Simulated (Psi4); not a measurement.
# BHLYP/cc-pVTZ run of H2O3 (trioxidane), part 2 of 2

Psi4 1.11. The steps go on from the part before.

## Step 3: The distorted shape

h2o3.json reads:

```json
{
 "schema_name": "qcschema_input",
 "schema_version": 1,
 "molecule": {
  "schema_name": "qcschema_molecule",
  "schema_version": 2,
  "symbols": ["O", "O", "O", "H", "H"],
  "geometry": [-1.92992816, -2.6063783, 0.4209176, -0.35263045, -1.36598097, 2.15260593, 2.11675026, -1.4099549, 1.19043297, -2.57638457, -1.23033643, -0.59775817, 2.34189979, 1.47814377, -0.37792633],
  "molecular_charge": 0,
  "molecular_multiplicity": 1,
  "fix_symmetry": "c1"
 },
 "driver": "gradient",
 "model": {
  "method": "bhhlyp",
  "basis": "cc-pVTZ"
 },
 "keywords": {
  "puream": true,
  "e_convergence": 1e-09,
  "d_convergence": 1e-08,
  "scf_type": "pk",
  "dft_radial_points": 99,
  "dft_spherical_points": 590,
  "scf_properties": ["MULLIKEN_CHARGES", "WIBERG_LOWDIN_INDICES", "QUADRUPOLE"]
 }
}
```

Started as:

```sh
$ psi4 --qcschema h2o3.json -n 1 --memory 1600MB
```

stdout:

```text
Psi4 1.11 release

gradient() will perform analytic gradient computation.

   => Loading Basis Set <=

    Name: CC-PVTZ
    Role: ORBITAL
    Keyword: BASIS

         ---------------------------------------------------------
                                   SCF
                              RKS Reference
                        1 Threads,   1525 MiB Core
         ---------------------------------------------------------

  ==> Geometry <==

    Molecular point group: c1
    Full point group: C1

    Geometry (in Bohr), charge = 0, multiplicity = 1:

       Center              X                  Y                   Z               Mass
    ------------   -----------------  -----------------  -----------------  -----------------
         O           -1.872160414473    -0.889593642337    -0.763489940421    15.994914619570
         O           -0.294862704473     0.350803687663     0.968198389579    15.994914619570
         O            2.174518005527     0.306829757663     0.006025429579    15.994914619570
         H           -2.518616824473     0.486448227663    -1.782165710421     1.007825032230
         H            2.399667535527     3.194928427663    -1.562333870421     1.007825032230

  Running in c1 symmetry.

  Rotational constants: A =      1.51691  B =      0.34535  C =      0.31711 [cm^-1]
  Rotational constants: A =  45475.91858  B =  10353.39326  C =   9506.75618 [MHz]
  Nuclear repulsion =   77.099090723686913

  Charge       = 0
  Multiplicity = 1
  Electrons    = 26
  Nalpha       = 13
  Nbeta        = 13

  ==> Algorithm <==

  SCF Algorithm Type is PK.
  DIIS enabled.
  MOM disabled.
  Fractional occupation disabled.
  Guess Type is SAD.
  Energy threshold   = 1.00e-09
  Density threshold  = 1.00e-08
  Integral threshold = 1.00e-12

  ==> Primary Basis <==

  Basis Set: CC-PVTZ
    Blend: CC-PVTZ
    Number of shells: 42
    Number of basis functions: 118
    Number of Cartesian functions: 135
    Spherical Harmonics?: true
    Max angular momentum: 3

  ==> DFT Potential <==

   => LibXC <=

    Version 7.1.2

   => Composite Functional: BHANDHLYP <=

    BHandHLYP Hyb-GGA Exchange-Correlation Functional

    Defined through Gaussian implementation.

    Deriv               =              1
    GGA                 =           TRUE
    Meta                =          FALSE

    Exchange Hybrid     =           TRUE
    MP2 Hybrid          =          FALSE

   => Exchange Functionals <=

    0.5000         Becke 88

   => Exact (HF) Exchange <=

    0.5000               HF

   => Correlation Functionals <=

    1.0000   Lee, Yang & Parr

   => LibXC Density Thresholds  <==

    XC_HYB_GGA_XC_BHANDHLYP:  1.00E-15

   => Molecular Quadrature <=

    Radial Scheme          =       TREUTLER
    Pruning Scheme         =           NONE
    Nuclear Scheme         =       TREUTLER

    Blocking Scheme        =         OCTREE
    BS radius alpha        =              1
    Pruning alpha          =              1
    Radial Points          =             99
    Spherical Points       =            590
    Total Points           =         282466
    Total Blocks           =           2114
    Max Points             =            256
    Max Functions          =            118
    Weights Tolerance      =       1.00E-15

  ==> Integral Setup <==

  Using in-core PK algorithm.
   Calculation information:
      Number of atoms:                   5
      Number of AO shells:              42
      Number of primitives:             94
      Number of atomic orbitals:       135
      Number of basis functions:       118

      Integral cutoff                 1.00e-12
      Number of threads:                 1

  Performing in-core PK
  Using 49301462 doubles for integral storage.
  We computed 399994 shell quartets total.
  Whereas there are 408156 unique shell quartets.

  ==> DiskJK: Disk-Based J/K Matrices <==

    J tasked:                  Yes
    K tasked:                  Yes
    wK tasked:                  No
    Memory [MiB]:             1029
    Schwarz Cutoff:          1E-12

  Cached 14.3% of DFT collocation blocks in 0.111 [GiB].

  Minimum eigenvalue in the overlap matrix is 3.0130593779E-03.
  Reciprocal condition number of the overlap matrix is 6.3205347128E-04.
    Using symmetric orthogonalization.

  ==> Pre-Iterations <==

  SCF Guess: Superposition of Atomic Densities via on-the-fly atomic UHF (no occupation information).

   -------------------------
    Irrep   Nso     Nmo
   -------------------------
     A        118     118
   -------------------------
    Total     118     118
   -------------------------

  ==> Iterations <==

                        Total Energy        Delta E     RMS |[F,P]|

   @RKS iter SAD:  -225.65581891090562   -2.25656e+02   0.00000e+00
   @RKS iter   1:  -226.34566271277058   -6.89844e-01   4.79263e-03 DIIS/ADIIS
   @RKS iter   2:  -226.13820474324982    2.07458e-01   7.78717e-03 DIIS/ADIIS
   @RKS iter   3:  -226.49706197447495   -3.58857e-01   1.36447e-03 DIIS/ADIIS
   @RKS iter   4:  -226.50444083104952   -7.37886e-03   7.23557e-04 DIIS/ADIIS
   @RKS iter   5:  -226.50695983720237   -2.51901e-03   1.75236e-04 DIIS/ADIIS
   @RKS iter   6:  -226.50707035880154   -1.10522e-04   8.63370e-05 DIIS
   @RKS iter   7:  -226.50711858088718   -4.82221e-05   2.21461e-05 DIIS
   @RKS iter   8:  -226.50712196675096   -3.38586e-06   3.20858e-06 DIIS
   @RKS iter   9:  -226.50712213382005   -1.67069e-07   7.59570e-07 DIIS
   @RKS iter  10:  -226.50712215980656   -2.59865e-08   3.43249e-07 DIIS
   @RKS iter  11:  -226.50712216591492   -6.10837e-09   1.55941e-07 DIIS
   @RKS iter  12:  -226.50712216718188   -1.26695e-09   4.72383e-08 DIIS
   @RKS iter  13:  -226.50712216728087   -9.89928e-11   1.27489e-08 DIIS
   @RKS iter  14:  -226.50712216728445   -3.58114e-12   3.74620e-09 DIIS
  Energy and wave function converged.

  ==> Post-Iterations <==

   Electrons on quadrature grid:
      Ntotal   =   25.9999998753 ; deviation = -1.247e-07

    Orbital Energies [Eh]
    ---------------------

    Doubly Occupied:

       1A    -19.829187     2A    -19.797248     3A    -19.763025
       4A     -1.344736     5A     -1.151828     6A     -0.931717
       7A     -0.645177     8A     -0.587850     9A     -0.569633
      10A     -0.482766    11A     -0.411363    12A     -0.403735
      13A     -0.354864

    Virtual:

      14A     -0.106556    15A      0.061142    16A      0.093156
      17A      0.156918    18A      0.291647    19A      0.435104
      20A      0.521293    21A      0.544011    22A      0.559639
      23A      0.584310    24A      0.596870    25A      0.634187
      26A      0.677152    27A      0.716878    28A      0.733260
      29A      0.770305    30A      0.786803    31A      0.817395
      32A      0.856126    33A      0.896969    34A      1.032829
      35A      1.209554    36A      1.291197    37A      1.358444
      38A      1.426600    39A      1.450375    40A      1.489858
      41A      1.637996    42A      1.776836    43A      1.833095
      44A      1.869986    45A      1.930388    46A      2.012636
      47A      2.016826    48A      2.156185    49A      2.236312
      50A      2.245751    51A      2.384287    52A      2.410764
      53A      2.469241    54A      2.678968    55A      3.231302
      56A      3.234519    57A      3.266370    58A      3.288890
      59A      3.307248    60A      3.313616    61A      3.344486
      62A      3.495011    63A      3.568157    64A      3.629352
      65A      3.656207    66A      3.672914    67A      3.755214
      68A      3.766078    69A      3.787105    70A      3.814597
      71A      3.828404    72A      3.877362    73A      4.094718
      74A      4.182886    75A      4.226589    76A      4.427638
      77A      4.500239    78A      4.660516    79A      4.739714
      80A      4.832691    81A      4.848579    82A      4.928444
      83A      4.983074    84A      4.999928    85A      5.185781
      86A      5.234067    87A      5.296923    88A      5.359400
      89A      5.392304    90A      5.457085    91A      5.689939
      92A      5.846526    93A      6.033440    94A      6.096781
      95A      6.275320    96A      6.346017    97A      6.386177
      98A      6.402959    99A      6.425537   100A      6.434099
     101A      6.503717   102A      6.545818   103A      6.551512
     104A      6.683087   105A      6.731887   106A      6.760414
     107A      6.895572   108A      6.943421   109A      7.011337
     110A      7.124185   111A      7.199884   112A      7.282803
     113A      7.400424   114A      7.645695   115A      7.691954
     116A      8.629702   117A     10.056106   118A     11.190685

    Final Occupation by Irrep:
              A
    DOCC [    13 ]
    NA   [    13 ]
    NB   [    13 ]

  @RKS Final Energy:  -226.50712216728445

   => Energetics <=

    Nuclear Repulsion Energy =             77.0990907236869134
    One-Electron Energy =                -464.9099767035822310
    Two-Electron Energy =                 174.8525582008338120
    DFT Exchange-Correlation Energy =     -13.5487943882229498
    Empirical Dispersion Energy =           0.0000000000000000
    VV10 Nonlocal Energy =                  0.0000000000000000
    Total Energy =                       -226.5071221672844501

Computation Completed

Properties will be evaluated at   0.000000,   0.000000,   0.000000 [a0]

Properties computed using the SCF density matrix

 Multipole Moments:

 ------------------------------------------------------------------------------------
     Multipole            Electronic (a.u.)      Nuclear  (a.u.)        Total (a.u.)
 ------------------------------------------------------------------------------------

 L = 1.  Multiply by 2.5417464519 to convert [e a0] to [Debye]
 Dipole X            :         -0.2287059           -0.0589902           -0.2876960
 Dipole Y            :         -0.8439611            1.8256951            0.9817340
 Dipole Z            :          0.9490689           -1.6586286           -0.7095596
 Magnitude           :                                                    1.2450083

 L = 2.  Multiply by 1.3450342976 to convert [e a0^2] to [Debye ang]
 Quadrupole XX       :        -90.8432142           78.6654925          -12.1777217
 Quadrupole XY       :        -24.1369746           24.2754286            0.1384540
 Quadrupole XZ       :         -9.3770885            9.9954503            0.6183618
 Quadrupole YY       :        -29.5416353           18.5128761          -11.0287592
 Quadrupole YZ       :         -4.3375024            2.3070609           -2.0304415
 Quadrupole ZZ       :        -29.7344079           17.7798923          -11.9545157
 Traceless XX        :        -40.8034617           40.3460722           -0.4573895
 Traceless YY        :         20.4981172          -19.8065442            0.6915730
 Traceless ZZ        :         20.3053445          -20.5395280           -0.2341835

 ------------------------------------------------------------------------------------
  Mulliken Charges: (a.u.)
   Center  Symbol    Alpha    Beta     Spin     Total
       1     O     4.09469  4.09469  0.00000 -0.18939
       2     O     4.00659  4.00659  0.00000 -0.01318
       3     O     4.09969  4.09969  0.00000 -0.19937
       4     H     0.38675  0.38675  0.00000  0.22650
       5     H     0.41228  0.41228  0.00000  0.17544

   Total alpha = 13.00000, Total beta = 13.00000, Total charge =  0.00000

  Wiberg Bond Indices using Orthogonal Lowdin Orbitals:

  Irrep: 1 Size: 5 x 5

                 1                   2                   3                   4                   5

    1     0.00000000000000     1.36899319109657     0.13094143269529     1.51823846335047     0.01257791690042
    2     1.36899319109657     0.00000000000000     1.54240605398491     0.15908330160862     0.13192359134462
    3     0.13094143269529     1.54240605398491     0.00000000000000     0.02550949987772     0.90375752336711
    4     1.51823846335047     0.15908330160862     0.02550949987772     0.00000000000000     0.00617385109489
    5     0.01257791690042     0.13192359134462     0.90375752336711     0.00617385109489     0.00000000000000

  Atomic Valences:

 #  #
 Irrep: 1
      1:    3.030751004042747
      2:    3.202406138034726
      3:    2.602614509925040
      4:    1.709005115931703
      5:    1.054432882707043

	total time  =         41 seconds =       0.68 minutes

         ------------------------------------------------------------
                                   SCF GRAD
         ------------------------------------------------------------

  ==> Geometry <==

    Molecular point group: c1
    Full point group: C1

    Geometry (in Bohr), charge = 0, multiplicity = 1:

       Center              X                  Y                   Z               Mass
    ------------   -----------------  -----------------  -----------------  -----------------
         O           -1.872160414473    -0.889593642337    -0.763489940421    15.994914619570
         O           -0.294862704473     0.350803687663     0.968198389579    15.994914619570
         O            2.174518005527     0.306829757663     0.006025429579    15.994914619570
         H           -2.518616824473     0.486448227663    -1.782165710421     1.007825032230
         H            2.399667535527     3.194928427663    -1.562333870421     1.007825032230

  Nuclear repulsion =   77.099090723686913

  ==> Basis Set <==

  Basis Set: CC-PVTZ
    Blend: CC-PVTZ
    Number of shells: 42
    Number of basis functions: 118
    Number of Cartesian functions: 135
    Spherical Harmonics?: true
    Max angular momentum: 3

  ==> DirectJKGrad: Integral-Direct SCF Gradients <==

    Gradient:                    1
    J tasked:                  Yes
    K tasked:                  Yes
    wK tasked:                  No
    Integrals threads:           1
    Schwarz Cutoff:          1E-12

  ==> DFT Potential <==

   => LibXC <=

    Version 7.1.2

   => Composite Functional: BHANDHLYP <=

    BHandHLYP Hyb-GGA Exchange-Correlation Functional

    Defined through Gaussian implementation.

    Deriv               =              1
    GGA                 =           TRUE
    Meta                =          FALSE

    Exchange Hybrid     =           TRUE
    MP2 Hybrid          =          FALSE

   => Exchange Functionals <=

    0.5000         Becke 88

   => Exact (HF) Exchange <=

    0.5000               HF

   => Correlation Functionals <=

    1.0000   Lee, Yang & Parr

   => LibXC Density Thresholds  <==

    XC_HYB_GGA_XC_BHANDHLYP:  1.00E-15

   => Molecular Quadrature <=

    Radial Scheme          =       TREUTLER
    Pruning Scheme         =           NONE
    Nuclear Scheme         =       TREUTLER

    Blocking Scheme        =         OCTREE
    BS radius alpha        =              1
    Pruning alpha          =              1
    Radial Points          =             99
    Spherical Points       =            590
    Total Points           =         282466
    Total Blocks           =           2114
    Max Points             =            256
    Max Functions          =            118
    Weights Tolerance      =       1.00E-15

  -Total Gradient:
     Atom            X                  Y                   Z
    ------   -----------------  -----------------  -----------------
       1       -0.002822587776    -0.013417329520    -0.000488879276
       2       -0.034963556400     0.011080241900     0.020397212442
       3        0.039475777895    -0.082735685654     0.025998767764
       4       -0.004451302739     0.007536413782    -0.006278935329
       5        0.002762207041     0.077536802035    -0.039628589792

	total time  =         15 seconds =       0.25 minutes

    Psi4 run time: 0:00:56.34
```

The result, in JSON:

```text
{
 "driver": "gradient",
 "model": {
  "method": "bhhlyp",
  "basis": "cc-pVTZ"
 },
 "success": true,
 "return_result": [-0.002822587775978609, -0.013417329520440058, -0.0004888792762356604, -0.034963556400085034, 0.011080241899569292, 0.020397212441660872, 0.03947577789463494, -0.08273568565379574, 0.025998767764013546, -0.004451302738955665, 0.00753641378226097, -0.006278935329363369, 0.002762207041430386, 0.07753680203547889, -0.03962858979150008],
 "properties": {
  "calcinfo_nbasis": 118,
  "calcinfo_nmo": 118,
  "calcinfo_nalpha": 13,
  "calcinfo_nbeta": 13,
  "calcinfo_natom": 5,
  "nuclear_repulsion_energy": 77.09909072368691,
  "return_energy": -226.50712216728445,
  "return_gradient": [-0.002822587775978609, -0.013417329520440058, -0.0004888792762356604, -0.034963556400085034, 0.011080241899569292, 0.020397212441660872, 0.03947577789463494, -0.08273568565379574, 0.025998767764013546, -0.004451302738955665, 0.00753641378226097, -0.006278935329363369, 0.002762207041430386, 0.07753680203547889, -0.03962858979150008],
  "scf_one_electron_energy": -464.90997670358223,
  "scf_two_electron_energy": 174.8525582008338,
  "scf_xc_energy": -13.54879438822295,
  "scf_dipole_moment": [-0.28769604854596914, 0.9817340276192448, -0.7095596269094054],
  "scf_total_energy": -226.50712216728445,
  "scf_total_gradient": [-0.002822587775978609, -0.013417329520440058, -0.0004888792762356604, -0.034963556400085034, 0.011080241899569292, 0.020397212441660872, 0.03947577789463494, -0.08273568565379574, 0.025998767764013546, -0.004451302738955665, 0.00753641378226097, -0.006278935329363369, 0.002762207041430386, 0.07753680203547889, -0.03962858979150008],
  "scf_iterations": 14
 }
}
```

It took 58 s on 1 thread of AMD EPYC 7R43 (Zen 3), shared host; peak memory 0.72 GiB.

## Step 4: What came out

This closing draws on all 2 parts.

At BHLYP/cc-pVTZ:

```
                                                         quantity          value
                                        first shape: total energy  -226.65294 Eh
                                       first shape: dipole moment         3.29 D
                                         first shape: HOMO energy      -10.43 eV
                                         first shape: LUMO energy        1.20 eV
                                       first shape: HOMO–LUMO gap       11.63 eV
                            first shape: largest force on an atom     0.690 eV/Å
                                    distorted shape: total energy  -226.50712 Eh
                                   distorted shape: dipole moment         3.16 D
                                     distorted shape: HOMO energy       -9.66 eV
                                     distorted shape: LUMO energy       -2.90 eV
                                   distorted shape: HOMO–LUMO gap        6.76 eV
                        distorted shape: largest force on an atom     4.900 eV/Å
energy change with the O3–H5 bond stretched from 0.968 to 1.743 Å       3.968 eV
```

What this shows: With the O3–H5 bond stretched from 0.968 to 1.743 Å the energy rises by 3.97 eV (92 kcal/mol). The first shape isn't relaxed at this level, so the change isn't measured from a minimum. A restricted reference can't describe the breaking bond well at this length. The largest force (first shape) is 0.69 eV/Å: the shape isn't a stationary point for this species at this level.
